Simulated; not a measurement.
We consider tetragonal perovskite BaTiO3, described by PBEsol (plane waves, PAW).

Numerical settings: plane-wave cutoff 520 eV, 8×8×8 k mesh, Fermi–Dirac smearing 0.01 eV, no spin polarisation, scalar-relativistic PAW data made under PBE.

A third-order Birch–Murnaghan fit to the energies gives V0 = 12.655 Å³/atom, B0 = 125 GPa, B′ = 9.5.

| V (Å³/atom) | P (GPa) |
|---|---|
| 12.148 | ? |
| 12.401 | ? |
| 12.654 | 0.01 |
| 12.907 | ? |
| 13.161 | ? |

Problem. Estimate the withheld pressures from this fit; the answers are the runs' own values.

Solution. 
- 12.148, P (GPa): 6.18
- 12.401, P (GPa): 2.81
- 12.907, P (GPa): -2.26
- 13.161, P (GPa): -4.02

The formula P = (3/2) B0 (x^(7/3) − x^(5/3)) [1 + (3/4)(B′ − 4)(x^(2/3) − 1)] with x = V0/V meets the computed pressures within 0.03 GPa when these rounded values are put in.

Shape and atoms are relaxed at each volume.

Spin–orbit coupling is not included.

The computed numbers hold no vibrational or temperature effects.
